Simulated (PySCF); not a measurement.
Gas-phase reaction: 4 C₄H₁₀ (isobutane) = C₄H₈ (1-butene) + 4 C₃H₈

Computed with PySCF and rigid-rotor harmonic-oscillator thermochemistry at 1 bar. Table values come from the NASA 1993 polynomials. † marks an energy on the PBE0/def2-TZVP geometry and frequencies; other levels use their own. 6-31G* has spherical d functions here. All species are closed-shell singlets.

Levels: a) HF/6-31G*; b) ωB97M-V/def2-TZVP†; c) BLYP/def2-TZVP†.

**Question.** Order the levels by the distance of their ΔH°(298 K) from the table for this reaction, closest first.

**Answer.** b (-3 kJ), a (-32 kJ), c (-64 kJ)

The table gives 121 kJ. The order holds for this reaction alone, and for the 1993 entries, some of which have been revised since.
